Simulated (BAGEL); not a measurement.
# C6H10 (cyclohexene) at B3LYP/6-31G(d) (density fitting with cc-pvqz-jkfit, spherical functions)

What is the energy change on altering one bond length of C6H10 (cyclohexene) at B3LYP/6-31G* (density fitting with cc-pvqz-jkfit, spherical functions)? 

Program for the calculation: BAGEL 1.2.2.

1 further run of the same task is left out (set aside as unsound or not needed).

### Step 1. The molecule

C6H10: 16 atoms, total charge 0, spin state singlet. As SMILES, `C1=CCCCC1`. Geometry: relaxed at PBE0-D4/def2-TZVP. This is one conformer, not always the lowest.

Bond lengths: C1–C2 1.329 Å, C2–C3 1.497 Å, C3–C4 1.523 Å, C4–C5 1.521 Å, C1–C6 1.497 Å, C5–C6 1.523 Å, C1–H7 1.087 Å, C2–H8 1.087 Å, C3–H9 1.095 Å, C3–H10 1.099 Å, C4–H11 1.093 Å, C4–H12 1.096 Å, C5–H13 1.093 Å, C5–H14 1.096 Å, C6–H15 1.099 Å, C6–H16 1.095 Å. Some angles: C1–C2–C3 123.4°, C2–C1–C6 123.4°, C2–C3–C4 111.9°, C3–C4–C5 110.8°, C4–C5–C6 110.8°, C1–C6–C5 111.9°, C1–C2–H8 119.3°, C3–C2–H8 117.3°, C2–C1–H7 119.3°, C6–C1–H7 117.3°.

### Step 2. A single-point energy at B3LYP/6-31G(d) (density fitting with cc-pvqz-jkfit, spherical functions)

input.json

```json
{ "bagel": [

{
  "title": "molecule",
  "basis": "6-31gs.json",
  "df_basis": "cc-pvqz-jkfit",
  "angstrom": true,
  "geometry": [
    { "atom": "C", "xyz": [   -0.464050,   -0.236510,    1.452750 ] },
    { "atom": "C", "xyz": [    0.851280,   -0.250760,    1.262640 ] },
    { "atom": "C", "xyz": [    1.493350,   -0.063410,   -0.076620 ] },
    { "atom": "C", "xyz": [    0.487870,   -0.193190,   -1.212890 ] },
    { "atom": "C", "xyz": [   -0.788270,    0.571000,   -0.893930 ] },
    { "atom": "C", "xyz": [   -1.453320,    0.013300,    0.357340 ] },
    { "atom": "H", "xyz": [   -0.858780,   -0.407740,    2.450660 ] },
    { "atom": "H", "xyz": [    1.509460,   -0.411400,    2.112320 ] },
    { "atom": "H", "xyz": [    2.302040,   -0.791890,   -0.200040 ] },
    { "atom": "H", "xyz": [    1.979770,    0.921010,   -0.112290 ] },
    { "atom": "H", "xyz": [    0.927280,    0.159490,   -2.149980 ] },
    { "atom": "H", "xyz": [    0.243480,   -1.252050,   -1.357210 ] },
    { "atom": "H", "xyz": [   -1.481780,    0.537710,   -1.738640 ] },
    { "atom": "H", "xyz": [   -0.540980,    1.626250,   -0.729490 ] },
    { "atom": "H", "xyz": [   -1.978910,   -0.922190,    0.121630 ] },
    { "atom": "H", "xyz": [   -2.228430,    0.700370,    0.713770 ] }
  ]
},
{ "title": "ks", "xc_func": "b3lyp" },
{ "title": "print", "file": "orbitals.molden", "orbitals": true }

]}
```

The basis set 6-31G* is read from a file made from the Basis Set Exchange's data (not shown).

The run is started by

```sh
$ BAGEL_NUM_THREADS=1 BAGEL input.json > input.out
```

What it wrote:

```text
* using 1 threads per process

  ===============================================================
  ===============================================================

  *** Geometry ***

  { "atom" : "C", "xyz" : [     -0.876927,     -0.446939,      2.745300 ] },
  { "atom" : "C", "xyz" : [      1.608686,     -0.473868,      2.386044 ] },
  { "atom" : "C", "xyz" : [      2.822023,     -0.119828,     -0.144791 ] },
  { "atom" : "C", "xyz" : [      0.921941,     -0.365076,     -2.292030 ] },
  { "atom" : "C", "xyz" : [     -1.489614,      1.079034,     -1.689283 ] },
  { "atom" : "C", "xyz" : [     -2.746377,      0.025133,      0.675275 ] },
  { "atom" : "H", "xyz" : [     -1.622859,     -0.770517,      4.631076 ] },
  { "atom" : "H", "xyz" : [      2.852466,     -0.777433,      3.991706 ] },
  { "atom" : "H", "xyz" : [      4.350225,     -1.496455,     -0.378021 ] },
  { "atom" : "H", "xyz" : [      3.741223,      1.740457,     -0.212197 ] },
  { "atom" : "H", "xyz" : [      1.752305,      0.301392,     -4.062873 ] },
  { "atom" : "H", "xyz" : [      0.460111,     -2.366032,     -2.564755 ] },
  { "atom" : "H", "xyz" : [     -2.800158,      1.016125,     -3.285553 ] },
  { "atom" : "H", "xyz" : [     -1.022304,      3.073167,     -1.378536 ] },
  { "atom" : "H", "xyz" : [     -3.739598,     -1.742687,      0.229847 ] },
  { "atom" : "H", "xyz" : [     -4.211122,      1.323507,      1.348830 ] },

  Number of auxiliary basis functions:     1146

  Since a DF basis is specified, we compute 2- and 3-index integrals:
    o Being stored without compression. Storage requirement is 0.099 GB

  Number of basis functions:      104
  Number of electrons      :       46

    * METHOD: MOLECULE                             1.47

  *** Kohn-Sham DFT ***

    * Removing 36330 points whose weight is below 1.00e-10
    * Grid points: 202166

  === Nuclear Repulsion ===
   237.9764020774

       - DIIS with orbital gradients will be used.

  === KS iteration (b3lyp / 6-31gs.json) ===
      0       -190.13730259          0.16268119           0.89
      1       -197.59295971          0.10592764           0.87
      2       -201.61897059          0.17616020           0.87
      3       -227.59875417          0.09166745           0.88
      4       -229.60555072          0.08365177           0.85
      5       -231.61710725          0.06722664           0.88
      6       -232.79719653          0.05124060           0.86
      7       -234.23443168          0.02307964           0.87
      8       -234.58431086          0.00893033           0.87
      9       -234.63806489          0.00259078           0.89
     10       -234.64309188          0.00043643           0.88
     11       -234.64324361          0.00007731           0.87
     12       -234.64324726          0.00003601           0.87
     13       -234.64324828          0.00000387           0.88
     14       -234.64324829          0.00000227           0.90
     15       -234.64324829          0.00000038           0.89
     16       -234.64324829          0.00000024           0.89
     17       -234.64324829          0.00000006           0.87
     18       -234.64324829          0.00000003           0.89
     19       -234.64324829          0.00000001           0.91
    * SCF iteration converged.

    * Permanent dipole moment:
           (    0.012356,    -0.015486,     0.085874) a.u.

    * METHOD: KS                                  18.95

    * METHOD: PRINT                                0.01

  ===============================================================
```

Wall time 21 s (1 thread of Intel Xeon 6975P-C (Granite Rapids), shared host); peak memory 0.96 GiB.

### Step 3. The distorted shape, same level

input.json

```json
{ "bagel" : [

{
  "title" : "molecule",
  "basis" : "6-31gs.json",
  "df_basis" : "cc-pvqz-jkfit",
  "angstrom" : true,
  "geometry" : [
    { "atom" : "C", "xyz" : [      -0.537009,      -0.384164,       1.458100 ] },
    { "atom" : "C", "xyz" : [       0.778321,      -0.398414,       1.267990 ] },
    { "atom" : "C", "xyz" : [       1.420391,      -0.211064,      -0.071270 ] },
    { "atom" : "C", "xyz" : [       0.414911,      -0.340844,      -1.207540 ] },
    { "atom" : "C", "xyz" : [      -0.861229,       0.423346,      -0.888580 ] },
    { "atom" : "C", "xyz" : [      -1.526279,      -0.134354,       0.362690 ] },
    { "atom" : "H", "xyz" : [      -0.931739,      -0.555394,       2.456010 ] },
    { "atom" : "H", "xyz" : [       1.436501,      -0.559054,       2.117670 ] },
    { "atom" : "H", "xyz" : [       2.229081,      -0.939544,      -0.194690 ] },
    { "atom" : "H", "xyz" : [       1.979770,       0.921010,      -0.112290 ] },
    { "atom" : "H", "xyz" : [       0.854321,       0.011836,      -2.144630 ] },
    { "atom" : "H", "xyz" : [       0.170521,      -1.399704,      -1.351860 ] },
    { "atom" : "H", "xyz" : [      -1.554739,       0.390056,      -1.733290 ] },
    { "atom" : "H", "xyz" : [      -0.613939,       1.478596,      -0.724140 ] },
    { "atom" : "H", "xyz" : [      -2.051869,      -1.069844,       0.126980 ] },
    { "atom" : "H", "xyz" : [      -2.301389,       0.552716,       0.719120 ] }
  ]
},

{
  "title" : "ks",
  "xc_func" : "b3lyp"
},

{
  "title" : "print",
  "file" : "orbitals.molden",
  "orbitals" : true
}

]}
```

The basis set 6-31G* is read from a file made from the Basis Set Exchange's data (not shown).

The run is started by

```sh
$ BAGEL_NUM_THREADS=1 BAGEL input.json > input.out
```

What it wrote:

```text
* using 1 threads per process

  ===============================================================
  ===============================================================

  *** Geometry ***

  { "atom" : "C", "xyz" : [     -1.014800,     -0.725965,      2.755410 ] },
  { "atom" : "C", "xyz" : [      1.470814,     -0.752893,      2.396154 ] },
  { "atom" : "C", "xyz" : [      2.684150,     -0.398853,     -0.134681 ] },
  { "atom" : "C", "xyz" : [      0.784068,     -0.644102,     -2.281920 ] },
  { "atom" : "C", "xyz" : [     -1.627487,      0.800008,     -1.679173 ] },
  { "atom" : "C", "xyz" : [     -2.884249,     -0.253892,      0.685385 ] },
  { "atom" : "H", "xyz" : [     -1.760732,     -1.049543,      4.641186 ] },
  { "atom" : "H", "xyz" : [      2.714593,     -1.056459,      4.001816 ] },
  { "atom" : "H", "xyz" : [      4.212353,     -1.775481,     -0.367911 ] },
  { "atom" : "H", "xyz" : [      3.741223,      1.740457,     -0.212197 ] },
  { "atom" : "H", "xyz" : [      1.614433,      0.022367,     -4.052763 ] },
  { "atom" : "H", "xyz" : [      0.322238,     -2.645057,     -2.554645 ] },
  { "atom" : "H", "xyz" : [     -2.938031,      0.737099,     -3.275443 ] },
  { "atom" : "H", "xyz" : [     -1.160177,      2.794141,     -1.368426 ] },
  { "atom" : "H", "xyz" : [     -3.877470,     -2.021712,      0.239957 ] },
  { "atom" : "H", "xyz" : [     -4.348995,      1.044482,      1.358940 ] },

  Number of auxiliary basis functions:     1146

  Since a DF basis is specified, we compute 2- and 3-index integrals:
    o Being stored without compression. Storage requirement is 0.099 GB

  Number of basis functions:      104
  Number of electrons      :       46

    * METHOD: MOLECULE                             1.46

  *** Kohn-Sham DFT ***

    * Removing 36100 points whose weight is below 1.00e-10
    * Grid points: 202396

  === Nuclear Repulsion ===
   237.2816918132

       - DIIS with orbital gradients will be used.

  === KS iteration (b3lyp / 6-31gs.json) ===
      0       -190.03149367          0.16224605           0.93
      1       -197.53571789          0.10550319           0.91
      2       -200.71522944          0.17548882           0.90
      3       -227.25743193          0.09339620           0.93
      4       -228.09666790          0.09147613           0.91
      5       -231.36390808          0.06927376           0.89
      6       -232.14391718          0.05987762           0.90
      7       -234.12039572          0.02552233           0.90
      8       -234.59498755          0.00712059           0.91
      9       -234.62923760          0.00205250           0.93
     10       -234.63198378          0.00073851           0.92
     11       -234.63238550          0.00019852           0.93
     12       -234.63241266          0.00003678           0.92
     13       -234.63241381          0.00000537           0.89
     14       -234.63241383          0.00000188           0.92
     15       -234.63241384          0.00000060           0.92
     16       -234.63241384          0.00000014           0.89
     17       -234.63241384          0.00000006           0.90
     18       -234.63241384          0.00000001           0.91
     19       -234.63241384          0.00000001           0.94
    * SCF iteration converged.

    * Permanent dipole moment:
           (    0.066287,     0.041867,     0.080378) a.u.

    * METHOD: KS                                  19.64

    * METHOD: PRINT                                0.01

  ===============================================================
```

It took 21 s on 1 thread of Intel Xeon 6975P-C (Granite Rapids), shared host; peak memory 0.96 GiB.

### Step 4. Outcome

At B3LYP/6-31G* (density fitting with cc-pvqz-jkfit, spherical functions):

```
                                                          quantity          value
                                         first shape: total energy  -234.64325 Eh
                                        first shape: dipole moment         0.22 D
                                          first shape: HOMO energy       -6.35 eV
                                          first shape: LUMO energy        0.99 eV
                                        first shape: HOMO–LUMO gap        7.34 eV
                                     distorted shape: total energy  -234.63241 Eh
                                    distorted shape: dipole moment         0.29 D
                                      distorted shape: HOMO energy       -6.35 eV
                                      distorted shape: LUMO energy        0.82 eV
                                    distorted shape: HOMO–LUMO gap        7.17 eV
energy change with the C3–H10 bond stretched from 1.099 to 1.263 Å       0.295 eV
```

What this shows: With the C3–H10 bond stretched from 1.099 to 1.263 Å the energy rises by 0.29 eV (28.4 kJ/mol). The first shape isn't relaxed at this level, so the change isn't measured from a minimum.
